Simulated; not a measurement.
Molecular dynamics of C2F, charge -1

Input file:

```yaml
crystal:
  periodic: [false, false, false]
  atoms:
    - { symbol: C, position_ang: [0.529996, 1.107527, 0.413978] }
    - { symbol: C, position_ang: [0.011595, 0.024247, 0.00906] }
    - { symbol: F, position_ang: [-0.54159, -1.131784, -0.423037] }
total_charge: -1
basis:
  gaussian: { orbitals: def2-SVP }
hamiltonian:
  xc: pbe
  dispersion: d4
md:
  timestep: 12.0
  n_steps: 120
  ensemble: nve
  temperature: 300.0
  initial_velocities: maxwell_boltzmann
  seed: 169526
scf:
  lower_state_search: "off"
```

Run as:

```bash
$ dft run input.yaml --threads 1 --pin off --max-ram 2048MiB --backend cpu --events-out ev --progress --plain --runs-dir out
```

It starts from a relaxed structure.

Output, in part (step lines, the closing report, with atoms numbered from 0):

```
md step     0: t =     0.00 fs  T =   300.0 K  F+E_penalty+E_count = -4778.29772138 eV  E_kin = 0.038778 eV  conserved = -4778.25894338 eV  (16 SCF iters)
md step     3: t =    36.00 fs  T = 338635965822.9 K  F+E_penalty+E_count = -4764.33309144 eV  E_kin = 43772084.580668 eV  conserved = 43767320.24757671 eV  (92 SCF iters)
md step     4: t =    48.00 fs  T = 338635965831.7 K  F+E_penalty+E_count = -4764.33399944 eV  E_kin = 43772084.581803 eV  conserved = 43767320.24780370 eV  (10 SCF iters)
md step     5: t =    60.00 fs  T = 338635965834.2 K  F+E_penalty+E_count = -4764.33430211 eV  E_kin = 43772084.582131 eV  conserved = 43767320.24782892 eV  (7 SCF iters)
md step     6: t =    72.00 fs  T = 338635965835.5 K  F+E_penalty+E_count = -4764.33445345 eV  E_kin = 43772084.582289 eV  conserved = 43767320.24783523 eV  (9 SCF iters)
md step     7: t =    84.00 fs  T = 338635965836.2 K  F+E_penalty+E_count = -4764.33454425 eV  E_kin = 43772084.582382 eV  conserved = 43767320.24783749 eV  (7 SCF iters)
md step     8: t =    96.00 fs  T = 338635965836.7 K  F+E_penalty+E_count = -4764.33460479 eV  E_kin = 43772084.582443 eV  conserved = 43767320.24783850 eV  (6 SCF iters)
md step     9: t =   108.00 fs  T = 338635965837.0 K  F+E_penalty+E_count = -4764.33464803 eV  E_kin = 43772084.582487 eV  conserved = 43767320.24783902 eV  (6 SCF iters)
[... lines left out ...]
md step   117: t =  1404.00 fs  T = 338635965838.9 K  F+E_penalty+E_count = -4764.33489168 eV  E_kin = 43772084.582732 eV  conserved = 43767320.24783985 eV  (2 SCF iters)
md step   118: t =  1416.00 fs  T = 338635965838.9 K  F+E_penalty+E_count = -4764.33489182 eV  E_kin = 43772084.582732 eV  conserved = 43767320.24783985 eV  (2 SCF iters)
md step   119: t =  1428.00 fs  T = 338635965838.9 K  F+E_penalty+E_count = -4764.33489195 eV  E_kin = 43772084.582732 eV  conserved = 43767320.24783985 eV  (2 SCF iters)
md step   120: t =  1440.00 fs  T = 338635965838.9 K  F+E_penalty+E_count = -4764.33489208 eV  E_kin = 43772084.582732 eV  conserved = 43767320.24783986 eV  (2 SCF iters)
Total energy: -4764.33491572 eV, -175.0860787704 hartree
Atom 0 at -71526.979244 255678.817716  4248.873571 Å, force    -0.000000     0.000000     0.000000 eV/Å
Atom 1 at 71546.281638 -255661.639775 -4237.232893 Å, force     0.000000    -0.000000    -0.000000 eV/Å
Atom 2 at   -12.402376   -11.276348    -7.514952 Å, force     0.000000    -0.000000     0.000000 eV/Å
Dipole moment:     1.034687     0.921653     0.624113 e Å
```

The steps, from the saved trajectory:

```json
{"time (fs)": "0.0", "T (K)": "300", "potential energy less start (eV)": "0.000", "conserved less start (meV/atom)": "0.00"}
{"time (fs)": "48.0", "T (K)": "338635965832", "potential energy less start (eV)": "13.964", "conserved less start (meV/atom)": "14590699502.25"}
{"time (fs)": "96.0", "T (K)": "338635965837", "potential energy less start (eV)": "13.963", "conserved less start (meV/atom)": "14590699502.26"}
{"time (fs)": "144.0", "T (K)": "338635965838", "potential energy less start (eV)": "13.963", "conserved less start (meV/atom)": "14590699502.26"}
{"time (fs)": "192.0", "T (K)": "338635965838", "potential energy less start (eV)": "13.963", "conserved less start (meV/atom)": "14590699502.26"}
{"time (fs)": "240.0", "T (K)": "338635965838", "potential energy less start (eV)": "13.963", "conserved less start (meV/atom)": "14590699502.26"}
{"time (fs)": "288.0", "T (K)": "338635965838", "potential energy less start (eV)": "13.963", "conserved less start (meV/atom)": "14590699502.26"}
{"time (fs)": "336.0", "T (K)": "338635965838", "potential energy less start (eV)": "13.963", "conserved less start (meV/atom)": "14590699502.26"}
{"time (fs)": "384.0", "T (K)": "338635965839", "potential energy less start (eV)": "13.963", "conserved less start (meV/atom)": "14590699502.26"}
{"time (fs)": "432.0", "T (K)": "338635965839", "potential energy less start (eV)": "13.963", "conserved less start (meV/atom)": "14590699502.26"}
{"time (fs)": "480.0", "T (K)": "338635965839", "potential energy less start (eV)": "13.963", "conserved less start (meV/atom)": "14590699502.26"}
{"time (fs)": "528.0", "T (K)": "338635965839", "potential energy less start (eV)": "13.963", "conserved less start (meV/atom)": "14590699502.26"}
{"time (fs)": "576.0", "T (K)": "338635965839", "potential energy less start (eV)": "13.963", "conserved less start (meV/atom)": "14590699502.26"}
{"time (fs)": "624.0", "T (K)": "338635965839", "potential energy less start (eV)": "13.963", "conserved less start (meV/atom)": "14590699502.26"}
{"time (fs)": "672.0", "T (K)": "338635965839", "potential energy less start (eV)": "13.963", "conserved less start (meV/atom)": "14590699502.26"}
{"time (fs)": "720.0", "T (K)": "338635965839", "potential energy less start (eV)": "13.963", "conserved less start (meV/atom)": "14590699502.26"}
{"time (fs)": "768.0", "T (K)": "338635965839", "potential energy less start (eV)": "13.963", "conserved less start (meV/atom)": "14590699502.26"}
{"time (fs)": "816.0", "T (K)": "338635965839", "potential energy less start (eV)": "13.963", "conserved less start (meV/atom)": "14590699502.26"}
{"time (fs)": "864.0", "T (K)": "338635965839", "potential energy less start (eV)": "13.963", "conserved less start (meV/atom)": "14590699502.26"}
{"time (fs)": "912.0", "T (K)": "338635965839", "potential energy less start (eV)": "13.963", "conserved less start (meV/atom)": "14590699502.26"}
{"time (fs)": "960.0", "T (K)": "338635965839", "potential energy less start (eV)": "13.963", "conserved less start (meV/atom)": "14590699502.26"}
{"time (fs)": "1008.0", "T (K)": "338635965839", "potential energy less start (eV)": "13.963", "conserved less start (meV/atom)": "14590699502.26"}
{"time (fs)": "1056.0", "T (K)": "338635965839", "potential energy less start (eV)": "13.963", "conserved less start (meV/atom)": "14590699502.26"}
{"time (fs)": "1104.0", "T (K)": "338635965839", "potential energy less start (eV)": "13.963", "conserved less start (meV/atom)": "14590699502.26"}
{"time (fs)": "1152.0", "T (K)": "338635965839", "potential energy less start (eV)": "13.963", "conserved less start (meV/atom)": "14590699502.26"}
{"time (fs)": "1200.0", "T (K)": "338635965839", "potential energy less start (eV)": "13.963", "conserved less start (meV/atom)": "14590699502.26"}
{"time (fs)": "1248.0", "T (K)": "338635965839", "potential energy less start (eV)": "13.963", "conserved less start (meV/atom)": "14590699502.26"}
{"time (fs)": "1296.0", "T (K)": "338635965839", "potential energy less start (eV)": "13.963", "conserved less start (meV/atom)": "14590699502.26"}
{"time (fs)": "1344.0", "T (K)": "338635965839", "potential energy less start (eV)": "13.963", "conserved less start (meV/atom)": "14590699502.26"}
{"time (fs)": "1392.0", "T (K)": "338635965839", "potential energy less start (eV)": "13.963", "conserved less start (meV/atom)": "14590699502.26"}
{"time (fs)": "1440.0", "T (K)": "338635965839", "potential energy less start (eV)": "13.963", "conserved less start (meV/atom)": "14590699502.26"}
```

All steps were run. The conserved energy changed by up to 1.5e+10 meV per atom, so the integration failed: the time step of 12 fs is too long for the fastest motions that this run met, and the later frames carry no physical meaning.

Parted: C1–C2 1.27 → 531047.11 Å, C2–F3 1.35 → 265510.16 Å. It ends as C + C + F (total charge -1). Pairs count as bonded within 1.25 times the sum of covalent radii (0.12 Å more for H–H).

Last frame:

```xyz
3
Properties=species:S:1:pos:R:3
C -71526.979 255678.818 4248.874
C 71546.282 -255661.640 -4237.233
F -12.402 -11.276 -7.515
```

Time of the run: 16 s on 1 thread of Intel(R) Xeon(R) Platinum 8375C CPU @ 2.90GHz (Ice Lake), on a shared host, peak memory 0.1 GiB.
